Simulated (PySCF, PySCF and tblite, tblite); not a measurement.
# C₄H₆O: conformers and averaged spectra, part 3 of 4

PySCF and tblite. Atoms count from 0. Earlier steps stand in the parts before.

### 17 Shieldings, conformer 2: PBE0/pcSseg-1 in chloroform

Job settings and geometry (Å):

```
{"job": {"xc": "PBE0", "basis": "pcSseg-1", "solvent": "chloroform", "kind": "nmr", "pop": false}, "charge": 0, "multiplicity": 1}
C     -0.436302    -1.421920    -0.164895
C     -0.114071    -0.131040    -0.005822
C      1.264432     0.434113    -0.148135
C     -1.204041     0.827129     0.339489
O     -2.359958     0.531245     0.504913
H      0.310421    -2.178515    -0.418694
H     -1.476527    -1.733948    -0.038419
H      1.296136     1.209525    -0.931200
H      1.593865     0.915540     0.787295
H      1.995900    -0.342807    -0.407549
H     -0.869718     1.893280     0.440766
```

The log of the run:

```text
coarse grid: 9152 points
cycle   1  E = -230.7875631829  dE =  5.636e-01  |g| = 7.349e-01  |ddm| = 2.908e+00
cycle   2  E = -230.5040703267  dE =  2.835e-01  |g| = 1.423e+00  |ddm| = 1.975e+00
cycle   3  E = -230.8910757450  dE = -3.870e-01  |g| = 1.214e-01  |ddm| = 1.494e+00
cycle   4  E = -230.8944303541  dE = -3.355e-03  |g| = 4.433e-02  |ddm| = 1.408e-01
cycle   5  E = -230.8949045989  dE = -4.742e-04  |g| = 8.895e-03  |ddm| = 4.594e-02
cycle   6  E = -230.8949207543  dE = -1.616e-05  |g| = 2.959e-03  |ddm| = 7.054e-03
cycle   7  E = -230.8949223726  dE = -1.618e-06  |g| = 1.214e-03  |ddm| = 2.963e-03
final grid: 88272 points
cycle   8  E = -230.9354900600  dE = -8.854e-06  |g| = 1.108e-02  |ddm| = 2.157e-02
cycle   9  E = -230.9354347962  dE =  5.526e-05  |g| = 2.044e-02  |ddm| = 2.462e-02
cycle  10  E = -230.9355147692  dE = -7.997e-05  |g| = 1.817e-03  |ddm| = 1.677e-02
cycle  11  E = -230.9355154824  dE = -7.132e-07  |g| = 1.843e-04  |ddm| = 1.278e-03
cycle  12  E = -230.9355154873  dE = -4.834e-09  |g| = 1.286e-04  |ddm| = 2.587e-04
cycle  13  E = -230.9355154913  dE = -4.074e-09  |g| = 2.833e-05  |ddm| = 1.135e-04
cycle  14  E = -230.9355154915  dE = -1.881e-10  |g| = 5.047e-06  |ddm| = 2.635e-05
converged SCF energy = -230.9355154915

GIAO shielding tensors (ppm)
atom      isotropic    diamagn.    paramagn.     s11        s22        s33       span
  0 C       51.536     253.461    -201.924    -60.055     48.862    165.802    225.856
  1 C       36.671     263.323    -226.652    -81.460     42.240    149.233    230.693
  2 C      164.285     246.696     -82.410    153.294    155.218    184.344     31.050
  3 C      -13.917     246.845    -260.762    -95.784    -33.031     87.063    182.846
  4 O     -300.033     400.080    -700.113   -893.024   -384.723    377.646   1270.670
  5 H       25.342      30.399      -5.057     22.798     24.641     28.587      5.789
  6 H       24.603      30.589      -5.987     22.468     23.403     27.938      5.469
  7 H       29.060      28.767       0.293     25.865     26.468     34.847      8.982
  8 H       29.072      28.767       0.304     25.872     26.480     34.863      8.992
  9 H       29.102      29.479      -0.377     25.473     28.427     33.406      7.932
 10 H       21.756      28.364      -6.608     19.865     21.571     23.832      3.967
```

Wall time 6.6 s (1 thread of Arm Neoverse V1, shared host); peak memory 0.59 GiB.

This run: HOMO -7.59 eV, LUMO -1.76 eV; dipole 3.54 D.

### 18 Single-point energy, conformer 2: PBE0/def2-TZVP in chloroform

The job, as its differences from that of step 17:

```diff
@@ -1,2 +1,2 @@
-{"job": {"xc": "PBE0", "basis": "pcSseg-1", "solvent": "chloroform", "kind": "nmr", "pop": false}, "charge": 0, "multiplicity": 1}
+{"job": {"xc": "PBE0", "basis": "def2-TZVP", "solvent": "chloroform", "kind": "sp"}, "charge": 0, "multiplicity": 1}
 C     -0.436302    -1.421920    -0.164895
```

The log of the run:

```text
coarse grid: 9152 points
cycle   1  E = -230.9432878224  dE =  5.592e-01  |g| = 7.547e-01  |ddm| = 2.480e+00
cycle   2  E = -230.6332176905  dE =  3.101e-01  |g| = 1.483e+00  |ddm| = 2.876e+00
cycle   3  E = -231.0511218441  dE = -4.179e-01  |g| = 1.325e-01  |ddm| = 2.315e+00
cycle   4  E = -231.0549741719  dE = -3.852e-03  |g| = 5.073e-02  |ddm| = 1.193e-01
cycle   5  E = -231.0555903223  dE = -6.162e-04  |g| = 9.373e-03  |ddm| = 4.230e-02
cycle   6  E = -231.0556080922  dE = -1.777e-05  |g| = 2.967e-03  |ddm| = 6.920e-03
cycle   7  E = -231.0556097678  dE = -1.676e-06  |g| = 1.026e-03  |ddm| = 3.771e-03
final grid: 88272 points
cycle   8  E = -231.0467274797  dE = -3.539e-05  |g| = 1.054e-02  |ddm| = 6.723e-02
cycle   9  E = -231.0466789630  dE =  4.852e-05  |g| = 1.923e-02  |ddm| = 2.138e-02
cycle  10  E = -231.0467491841  dE = -7.022e-05  |g| = 1.975e-03  |ddm| = 1.638e-02
cycle  11  E = -231.0467499660  dE = -7.818e-07  |g| = 2.361e-04  |ddm| = 1.611e-03
cycle  12  E = -231.0467499737  dE = -7.732e-09  |g| = 1.651e-04  |ddm| = 2.959e-04
cycle  13  E = -231.0467499805  dE = -6.785e-09  |g| = 3.034e-05  |ddm| = 1.356e-04
cycle  14  E = -231.0467499807  dE = -2.092e-10  |g| = 8.877e-06  |ddm| = 2.866e-05
converged SCF energy = -231.0467499807
```

Run time: 7 s. Hardware: 1 thread of Arm Neoverse V1, shared host; peak memory 0.82 GiB.

This run: HOMO -7.59 eV, LUMO -1.81 eV; dipole 3.60 D.

### 19 The ensemble: properties at PBE0/pcSseg-1 in chloroform

Job settings and geometry (Å):

```
{"job": {"study": "conf", "smiles": "C=C(C)C=O", "search": {"seed": 4875, "n_embed": 90, "ff_keep": 14, "window": 4.0, "nmax": 5, "temps": [180, 230, 298.15, 330, 400], "t_ref": 298.15, "order": 0.0005, "geom": true}, "level": {"nmr": {"xc": "PBE0", "basis": "pcSseg-1", "solvent": "chloroform"}, "sp": {"xc": "PBE0", "basis": "def2-TZVP", "solvent": "chloroform"}}, "kind": "conf"}, "charge": 0, "multiplicity": 1}
C     -0.580382     1.368080     0.107946
C      0.001851     0.163436     0.016114
C     -0.714498    -1.140927    -0.104168
C      1.482694     0.113027     0.025277
O      2.122356    -0.903007    -0.082822
H     -1.666586     1.491390     0.097804
H      0.026781     2.274968     0.194413
H     -0.474795    -1.789664     0.752817
H     -1.802778    -1.005516    -0.155402
H     -0.374222    -1.682827    -0.999754
H      1.984481     1.109603     0.136366
```

The log of the run:

```text
conformer  sym    E(xTB)   E(DFT)   G(298.15 K)  weight  dipole/D
    1     Cs      0.000    0.000    0.000   0.9977    3.640
    2     Cs      0.426    3.556    3.602   0.0023    3.598

mean shielding (ppm) by class
class atoms           180 K      230 K   298.15 K      330 K      400 K
  0 C  0             38.593     38.597     38.622     38.646     38.735
  1 C  1             29.967     29.969     29.982     29.994      30.04
  2 C  2            167.891    167.889    167.883    167.876    167.851
  3 C  3            -16.304    -16.303    -16.298    -16.294    -16.278
  4 O  4           -310.469   -310.466   -310.446   -310.426   -310.355
  5 H  5             24.446     24.446     24.448      24.45     24.456
  6 H  6             24.899     24.899     24.898     24.898     24.896
  7 H  7,8,9         29.347     29.347     29.346     29.346     29.344
  8 H  10            21.797     21.797     21.797     21.797     21.797
```

It took 27 s on 1 thread of Arm Neoverse V1, shared host. This counts the runs that the step sums up.

Against the first level, at 298 K (shifts, ppm; largest changes first):

```tsv
atoms	PBE0/pcSseg-1	PBE0/pcSseg-1 in chloroform	change
O4	687.9	651.4	-36.5
C0	141.6	146.5	+4.9
C3	196.7	201.5	+4.7
H6	6.02	6.35	+0.33
H5	6.49	6.80	+0.31
C1	155.0	155.2	+0.2
C2	17.3	17.3	-0.1
H7, H8, H9	1.88	1.90	+0.02
H10	9.46	9.45	-0.01
```

Weights: from PBE0/def2-TZVP energies 1: 100 %, 2: 0 %; from PBE0/def2-TZVP in chloroform energies 1: 100 %, 2: 0 % (with a dispersion term where the level has one and the same thermal terms, so they don't follow from the SCF energies alone). Times: 28 s and 27 s.

### 20 Shieldings, conformer 1: PBE0/pcSseg-1 in acetone

Job settings and geometry (Å):

```
{"job": {"xc": "PBE0", "basis": "pcSseg-1", "solvent": "acetone", "kind": "nmr", "pop": false}, "charge": 0, "multiplicity": 1}
C     -0.580382     1.368080     0.107946
C      0.001851     0.163436     0.016114
C     -0.714498    -1.140927    -0.104168
C      1.482694     0.113027     0.025277
O      2.122356    -0.903007    -0.082822
H     -1.666586     1.491390     0.097804
H      0.026781     2.274968     0.194413
H     -0.474795    -1.789664     0.752817
H     -1.802778    -1.005516    -0.155402
H     -0.374222    -1.682827    -0.999754
H      1.984481     1.109603     0.136366
```

The log of the run:

```text
coarse grid: 9152 points
cycle   1  E = -230.7995773680  dE =  5.660e-01  |g| = 7.229e-01  |ddm| = 2.913e+00
cycle   2  E = -230.5486510110  dE =  2.509e-01  |g| = 1.358e+00  |ddm| = 1.904e+00
cycle   3  E = -230.8989485985  dE = -3.503e-01  |g| = 1.135e-01  |ddm| = 1.433e+00
cycle   4  E = -230.9018841750  dE = -2.936e-03  |g| = 4.086e-02  |ddm| = 1.288e-01
cycle   5  E = -230.9022889673  dE = -4.048e-04  |g| = 8.443e-03  |ddm| = 4.253e-02
cycle   6  E = -230.9023049100  dE = -1.594e-05  |g| = 2.656e-03  |ddm| = 7.996e-03
cycle   7  E = -230.9023062806  dE = -1.371e-06  |g| = 9.780e-04  |ddm| = 3.135e-03
final grid: 88272 points
cycle   8  E = -230.9423086583  dE = -9.002e-06  |g| = 1.134e-02  |ddm| = 2.357e-02
cycle   9  E = -230.9422539165  dE =  5.474e-05  |g| = 2.058e-02  |ddm| = 2.500e-02
cycle  10  E = -230.9423345804  dE = -8.066e-05  |g| = 1.773e-03  |ddm| = 1.679e-02
cycle  11  E = -230.9423352735  dE = -6.931e-07  |g| = 1.360e-04  |ddm| = 1.319e-03
cycle  12  E = -230.9423352763  dE = -2.793e-09  |g| = 8.567e-05  |ddm| = 1.784e-04
cycle  13  E = -230.9423352779  dE = -1.630e-09  |g| = 2.468e-05  |ddm| = 6.914e-05
cycle  14  E = -230.9423352780  dE = -1.460e-10  |g| = 4.591e-06  |ddm| = 2.317e-05
converged SCF energy = -230.9423352780

GIAO shielding tensors (ppm)
atom      isotropic    diamagn.    paramagn.     s11        s22        s33       span
  0 C       36.984     254.325    -217.340    -83.443     38.146    156.250    239.693
  1 C       30.314     263.892    -233.579    -77.482     18.497    149.926    227.408
  2 C      168.198     246.223     -78.025    157.101    164.592    182.900     25.799
  3 C      -17.669     246.595    -264.264    -96.867    -36.558     80.419    177.286
  4 O     -296.231     401.215    -697.445   -885.221   -366.822    363.351   1248.572
  5 H       24.325      30.233      -5.908     20.566     24.242     28.168      7.602
  6 H       24.766      30.209      -5.442     21.237     24.996     28.066      6.828
  7 H       29.367      29.061       0.306     25.846     27.145     35.111      9.265
  8 H       29.373      29.614      -0.241     25.309     28.500     34.312      9.003
  9 H       29.283      29.218       0.065     25.527     27.453     34.868      9.340
 10 H       21.784      28.533      -6.749     20.275     21.305     23.771      3.497
```

It took 6.6 s on 1 thread of Arm Neoverse V1, shared host; peak memory 0.59 GiB.

In short: HOMO -7.61 eV, LUMO -1.62 eV; dipole 3.83 D.

### 21 Single-point energy, conformer 1: PBE0/def2-TZVP in acetone

The job, as its differences from that of step 20:

```diff
@@ -1,2 +1,2 @@
-{"job": {"xc": "PBE0", "basis": "pcSseg-1", "solvent": "acetone", "kind": "nmr", "pop": false}, "charge": 0, "multiplicity": 1}
+{"job": {"xc": "PBE0", "basis": "def2-TZVP", "solvent": "acetone", "kind": "sp"}, "charge": 0, "multiplicity": 1}
 C     -0.580382     1.368080     0.107946
```

The log of the run:

```text
coarse grid: 9152 points
cycle   1  E = -230.9564328611  dE =  5.605e-01  |g| = 7.418e-01  |ddm| = 2.470e+00
cycle   2  E = -230.6794714012  dE =  2.770e-01  |g| = 1.419e+00  |ddm| = 2.706e+00
cycle   3  E = -231.0598943058  dE = -3.804e-01  |g| = 1.246e-01  |ddm| = 2.161e+00
cycle   4  E = -231.0632961334  dE = -3.402e-03  |g| = 4.752e-02  |ddm| = 1.111e-01
cycle   5  E = -231.0638363876  dE = -5.403e-04  |g| = 9.460e-03  |ddm| = 4.207e-02
cycle   6  E = -231.0638558652  dE = -1.948e-05  |g| = 3.113e-03  |ddm| = 8.594e-03
cycle   7  E = -231.0638578098  dE = -1.945e-06  |g| = 1.189e-03  |ddm| = 4.471e-03
final grid: 88272 points
cycle   8  E = -231.0542534612  dE = -3.631e-05  |g| = 1.097e-02  |ddm| = 7.163e-02
cycle   9  E = -231.0542032615  dE =  5.020e-05  |g| = 1.975e-02  |ddm| = 2.188e-02
cycle  10  E = -231.0542770195  dE = -7.376e-05  |g| = 1.938e-03  |ddm| = 1.594e-02
cycle  11  E = -231.0542777927  dE = -7.732e-07  |g| = 2.060e-04  |ddm| = 1.728e-03
cycle  12  E = -231.0542777999  dE = -7.236e-09  |g| = 1.218e-04  |ddm| = 2.225e-04
cycle  13  E = -231.0542778033  dE = -3.324e-09  |g| = 2.890e-05  |ddm| = 8.281e-05
cycle  14  E = -231.0542778035  dE = -1.865e-10  |g| = 8.678e-06  |ddm| = 3.261e-05
converged SCF energy = -231.0542778035
```

Run time: 6.8 s. Hardware: 1 thread of Arm Neoverse V1, shared host; peak memory 0.82 GiB.

Key values: HOMO -7.61 eV, LUMO -1.65 eV; dipole 3.92 D.

### 22 Shieldings, conformer 2: PBE0/pcSseg-1 in acetone

Job settings and geometry (Å):

```
{"job": {"xc": "PBE0", "basis": "pcSseg-1", "solvent": "acetone", "kind": "nmr", "pop": false}, "charge": 0, "multiplicity": 1}
C     -0.436302    -1.421920    -0.164895
C     -0.114071    -0.131040    -0.005822
C      1.264432     0.434113    -0.148135
C     -1.204041     0.827129     0.339489
O     -2.359958     0.531245     0.504913
H      0.310421    -2.178515    -0.418694
H     -1.476527    -1.733948    -0.038419
H      1.296136     1.209525    -0.931200
H      1.593865     0.915540     0.787295
H      1.995900    -0.342807    -0.407549
H     -0.869718     1.893280     0.440766
```

The log of the run:

```text
coarse grid: 9152 points
cycle   1  E = -230.7920758018  dE =  5.591e-01  |g| = 7.293e-01  |ddm| = 2.908e+00
cycle   2  E = -230.5318685007  dE =  2.602e-01  |g| = 1.380e+00  |ddm| = 1.853e+00
cycle   3  E = -230.8931786779  dE = -3.613e-01  |g| = 1.171e-01  |ddm| = 1.388e+00
cycle   4  E = -230.8963120477  dE = -3.133e-03  |g| = 4.133e-02  |ddm| = 1.322e-01
cycle   5  E = -230.8967250530  dE = -4.130e-04  |g| = 8.261e-03  |ddm| = 4.206e-02
cycle   6  E = -230.8967394383  dE = -1.439e-05  |g| = 2.545e-03  |ddm| = 6.709e-03
cycle   7  E = -230.8967406331  dE = -1.195e-06  |g| = 9.683e-04  |ddm| = 2.565e-03
final grid: 88272 points
cycle   8  E = -230.9373062397  dE = -1.004e-05  |g| = 1.076e-02  |ddm| = 2.142e-02
cycle   9  E = -230.9372571880  dE =  4.905e-05  |g| = 1.950e-02  |ddm| = 2.324e-02
cycle  10  E = -230.9373296033  dE = -7.242e-05  |g| = 1.748e-03  |ddm| = 1.565e-02
cycle  11  E = -230.9373302636  dE = -6.603e-07  |g| = 1.567e-04  |ddm| = 1.218e-03
cycle  12  E = -230.9373302668  dE = -3.197e-09  |g| = 1.151e-04  |ddm| = 2.277e-04
cycle  13  E = -230.9373302700  dE = -3.210e-09  |g| = 2.723e-05  |ddm| = 1.021e-04
cycle  14  E = -230.9373302702  dE = -1.762e-10  |g| = 5.019e-06  |ddm| = 2.429e-05
converged SCF energy = -230.9373302702

GIAO shielding tensors (ppm)
atom      isotropic    diamagn.    paramagn.     s11        s22        s33       span
  0 C       51.518     253.489    -201.972    -60.202     48.454    166.301    226.503
  1 C       36.033     263.210    -227.178    -82.253     41.193    149.159    231.412
  2 C      164.419     246.719     -82.300    153.228    155.446    184.582     31.354
  3 C      -15.427     246.953    -262.380    -95.184    -38.863     87.765    182.948
  4 O     -286.744     400.544    -687.287   -867.010   -372.518    379.296   1246.306
  5 H       25.260      30.306      -5.046     22.769     24.503     28.507      5.738
  6 H       24.613      30.642      -6.029     22.443     23.450     27.945      5.502
  7 H       29.016      28.712       0.304     25.806     26.420     34.821      9.015
  8 H       29.029      28.713       0.315     25.815     26.434     34.838      9.023
  9 H       29.061      29.431      -0.370     25.403     28.376     33.404      8.002
 10 H       21.744      28.308      -6.564     19.786     21.522     23.925      4.139
```

It took 6.5 s on 1 thread of Arm Neoverse V1, shared host; peak memory 0.59 GiB.

Key values: HOMO -7.62 eV, LUMO -1.76 eV; dipole 3.73 D.

### 23 Single-point energy, conformer 2: PBE0/def2-TZVP in acetone

The job, as its differences from that of step 22:

```diff
@@ -1,2 +1,2 @@
-{"job": {"xc": "PBE0", "basis": "pcSseg-1", "solvent": "acetone", "kind": "nmr", "pop": false}, "charge": 0, "multiplicity": 1}
+{"job": {"xc": "PBE0", "basis": "def2-TZVP", "solvent": "acetone", "kind": "sp"}, "charge": 0, "multiplicity": 1}
 C     -0.436302    -1.421920    -0.164895
```

The log of the run:

```text
coarse grid: 9152 points
cycle   1  E = -230.9477778156  dE =  5.548e-01  |g| = 7.492e-01  |ddm| = 2.479e+00
cycle   2  E = -230.6616528313  dE =  2.861e-01  |g| = 1.441e+00  |ddm| = 2.662e+00
cycle   3  E = -231.0532970647  dE = -3.916e-01  |g| = 1.281e-01  |ddm| = 2.125e+00
cycle   4  E = -231.0569074760  dE = -3.610e-03  |g| = 4.767e-02  |ddm| = 1.128e-01
cycle   5  E = -231.0574514100  dE = -5.439e-04  |g| = 8.749e-03  |ddm| = 3.965e-02
cycle   6  E = -231.0574673232  dE = -1.591e-05  |g| = 2.604e-03  |ddm| = 6.941e-03
cycle   7  E = -231.0574686685  dE = -1.345e-06  |g| = 6.954e-04  |ddm| = 3.621e-03
final grid: 88272 points
cycle   8  E = -231.0485846512  dE = -3.645e-05  |g| = 1.024e-02  |ddm| = 6.698e-02
cycle   9  E = -231.0485415248  dE =  4.313e-05  |g| = 1.836e-02  |ddm| = 1.980e-02
cycle  10  E = -231.0486051465  dE = -6.362e-05  |g| = 1.910e-03  |ddm| = 1.508e-02
cycle  11  E = -231.0486058778  dE = -7.313e-07  |g| = 1.981e-04  |ddm| = 1.567e-03
cycle  12  E = -231.0486058840  dE = -6.182e-09  |g| = 1.286e-04  |ddm| = 2.517e-04
cycle  13  E = -231.0486058880  dE = -3.993e-09  |g| = 2.775e-05  |ddm| = 1.207e-04
cycle  14  E = -231.0486058881  dE = -1.727e-10  |g| = 9.424e-06  |ddm| = 2.428e-05
converged SCF energy = -231.0486058881
```

Wall time 6.9 s (1 thread of Arm Neoverse V1, shared host); peak memory 0.82 GiB.

This run: HOMO -7.62 eV, LUMO -1.81 eV; dipole 3.81 D.

### 24 The ensemble: properties at PBE0/pcSseg-1 in acetone

Job settings and geometry (Å):

```
{"job": {"study": "conf", "smiles": "C=C(C)C=O", "search": {"seed": 4875, "n_embed": 90, "ff_keep": 14, "window": 4.0, "nmax": 5, "temps": [180, 230, 298.15, 330, 400], "t_ref": 298.15, "order": 0.0005, "geom": true}, "level": {"nmr": {"xc": "PBE0", "basis": "pcSseg-1", "solvent": "acetone"}, "sp": {"xc": "PBE0", "basis": "def2-TZVP", "solvent": "acetone"}}, "kind": "conf"}, "charge": 0, "multiplicity": 1}
C     -0.580382     1.368080     0.107946
C      0.001851     0.163436     0.016114
C     -0.714498    -1.140927    -0.104168
C      1.482694     0.113027     0.025277
O      2.122356    -0.903007    -0.082822
H     -1.666586     1.491390     0.097804
H      0.026781     2.274968     0.194413
H     -0.474795    -1.789664     0.752817
H     -1.802778    -1.005516    -0.155402
H     -0.374222    -1.682827    -0.999754
H      1.984481     1.109603     0.136366
```

The log of the run:

```text
conformer  sym    E(xTB)   E(DFT)   G(298.15 K)  weight  dipole/D
    1     Cs      0.000    0.000    0.000   0.9978    3.916
    2     Cs      0.426    3.580    3.626   0.0022    3.814

mean shielding (ppm) by class
class atoms           180 K      230 K   298.15 K      330 K      400 K
  0 C  0             36.985     36.989     37.016     37.042     37.139
  1 C  1             30.314     30.316     30.326     30.336     30.374
  2 C  2            168.198    168.197     168.19    168.183    168.158
  3 C  3            -17.669    -17.668    -17.664     -17.66    -17.645
  4 O  4            -296.23   -296.227    -296.21   -296.193    -296.13
  5 H  5             24.325     24.326     24.327     24.329     24.335
  6 H  6             24.766     24.766     24.766     24.766     24.765
  7 H  7,8,9         29.341     29.341      29.34      29.34     29.338
  8 H  10            21.784     21.784     21.784     21.783     21.783
```

Wall time 27 s (1 thread of Arm Neoverse V1, shared host). This counts the runs that the step sums up.

Against the first level, at 298 K (shifts, ppm; largest changes first):

```tsv
atoms	PBE0/pcSseg-1	PBE0/pcSseg-1 in acetone	change
O4	687.9	639.0	-48.9
C0	141.6	148.4	+6.8
C3	196.7	203.1	+6.3
H6	6.02	6.48	+0.45
H5	6.49	6.91	+0.43
C1	155.0	155.1	+0.2
C2	17.3	17.2	-0.1
H7, H8, H9	1.88	1.90	+0.02
H10	9.46	9.46	-0.00
```

Weights: from PBE0/def2-TZVP energies 1: 100 %, 2: 0 %; from PBE0/def2-TZVP in acetone energies 1: 100 %, 2: 0 % (with a dispersion term where the level has one and the same thermal terms, so they don't follow from the SCF energies alone). Times: 28 s and 27 s.

[end of part 3 of 4]
